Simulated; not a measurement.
Fe3Ir: from a trial structure to a relaxed crystal

All numbers below come from DFT PBE, scalar-relativistic, plane waves, PAW. Cutoff 420 eV, Γ-centred k mesh, Gaussian smearing, collinear spin, first started from parallel moments.

Fe3Ir was placed on the BiF3 (D0_3) structure type (Fm-3m, No. 225), with Ir in place of Bi, Fe in place of F, at a guessed volume.

```xyz
4
Lattice="0.0000 2.9745 2.9745 2.9745 0.0000 2.9745 2.9745 2.9745 0.0000" Properties=species:S:1:pos:R:3 pbc="T T T"
Fe    2.9745    2.9745    2.9745
Fe    1.4872    1.4872    1.4872
Fe    4.4617    4.4617    4.4617
Ir    0.0000    0.0000    0.0000
```

Cell and atoms relax at zero pressure; the relaxation can't lower the symmetry of the start. After a coarse first stage the cell is made exact in the group found at 0.06 Å.

The zero of energy is the elements' standard structures at the same level; no fitted shifts are applied.

Describe the relaxed structure.

It keeps Fm-3m (No. 225). The result has the BiF3 (D0_3) structure. Conventional cell: a = 5.893 Å. Around Fe on Wyckoff site b (1 atom of the primitive cell) lie 8 Fe at 2.55 Å and 6 Ir at 2.95 Å; Fe on Wyckoff site c (2 atoms of the primitive cell) is coordinated by 4 Fe at 2.55 Å, 4 Ir at 2.55 Å and 6 Fe at 2.95 Å; around Ir lie 8 Fe at 2.55 Å and 6 Fe at 2.95 Å.

```
Fe Ir
1.0
     0.00000    2.94651    2.94651
     2.94651    0.00000    2.94651
     2.94651    2.94651    0.00000
Fe Ir
3 1
Cartesian
  2.9465 2.9465 2.9465
  1.4733 1.4733 1.4733
  4.4198 4.4198 4.4198
  0.0000 0.0000 0.0000
```

What are its volume, energy, gap and moment?

The volume per atom is 12.79 Å³ and the density is 11.68 g/cm³. The energy over the elements is -0.02 eV/atom and the gap on the 14×14×14 mesh is 0 eV (a metal). The net moment per atom is 2.25 μB. The largest site moment is 2.80 μB.

The final run used a 14×14×14 mesh on its 4-atom cell and 0.10 eV smearing. For metals, differences of a few meV/atom aren't resolved. Spin–orbit coupling is left out. A structure relaxed within its symmetry needn't be a true minimum.

Cost: 3 runs of about 0.87 core-minutes in all, on Intel Xeon 6975P-C (Granite Rapids) (shared hosts).